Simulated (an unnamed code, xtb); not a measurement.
## Two structures of C2HO2−

Structure I is a singlet given by its coordinates and structure II is `[CH]C(=O)[O-]`, a singlet. Both are isolated ions in the gas phase, relaxed with BLYP-D3(BJ)/def2-SVPD; the shapes shown needn't be the lowest conformers.

I (Å):

```xyz
5

C    -0.7866    1.0317   -0.7217
C    -0.8678    2.2616   -0.3491
O    -0.9573   -0.1548   -1.0588
O     0.0723    3.3104   -0.1156
H     0.9710    2.9642   -0.2828
```

Close contacts (Å): C1–C2 1.29, C1–O3 1.25, C2–O4 1.43, O4–H5 0.98.

II (Å):

```xyz
5

C    -0.8363   -0.0669   -0.0005
C     0.2951   -0.6897    0.6411
O     1.5128   -0.5469    0.8486
O    -0.5614   -1.5979    1.0851
H    -0.9366   -0.5397   -1.0113
```

Energies in hartree; the thermal terms are from BLYP-D3(BJ)/def2-SVPD harmonic frequencies (ideal gas, rigid rotor, one conformer each, 298.15 K, 1 atm) and include the zero-point energy:

|  | I | II |
| --- | --- | --- |
| E, CCSD(T)/def2-SVPD | −226.478982 | −226.487033 |
| E, MP2/def2-SVPD | −226.443118 | −226.445083 |
| E, MP2/def2-TZVPPD | −226.832470 | −226.835283 |
| zero-point energy | 0.022768 | 0.022701 |
| H(298 K) − E | 0.028514 | 0.027452 |
| G(298 K) − E | −0.004201 | −0.003062 |

Problem. Correct the CCSD(T) difference for the basis set by the MP2 change, then work out ΔE, ΔE₀, ΔH and ΔG for I → II in kcal/mol (1 Eh = 627.51 kcal/mol) and the equilibrium ratio [II]/[I].

Solution. 1. Differences II − I: CCSD(T) −0.008051, MP2 in the small set −0.001965, MP2 in the large set −0.002813 Eh.
2. ΔE = −0.008051 + (−0.002813 − (−0.001965)) = −0.008899 Eh = −5.58 kcal/mol.
3. ΔE₀ = ΔE + ΔZPE = −0.008899 + (−0.000067) Eh = −5.63 kcal/mol.
4. ΔH = ΔE + (−0.001062) Eh = −6.25 kcal/mol.
5. ΔG = ΔE + (+0.001139) Eh = −4.87 kcal/mol, so ΔS = (ΔH − ΔG)/T = −19.4 J/(mol K).
6. kT = 0.9442 mEh, so K = [II]/[I] = exp(−ΔG/kT) = exp(+8.22) ≈ 3.7 × 10^3.

Structure II is favoured at this temperature. An error of 1 kcal/mol in ΔG would change K by a factor of 5.4. Large T1 diagnostics make the coupled-cluster value less sure. Mirror images and further conformers aren't counted.

Other levels gave ΔE = −4.5 (BLYP-D3(BJ)/def2-SVPD); −9.3 (HF/def2-SVPD); −1.2 (MP2/def2-SVPD); −5.1 (CCSD(T)/def2-SVPD) kcal/mol. The correlated steps freeze 4 core orbitals. Programs: unnamed code.

The unnamed code was a development build.
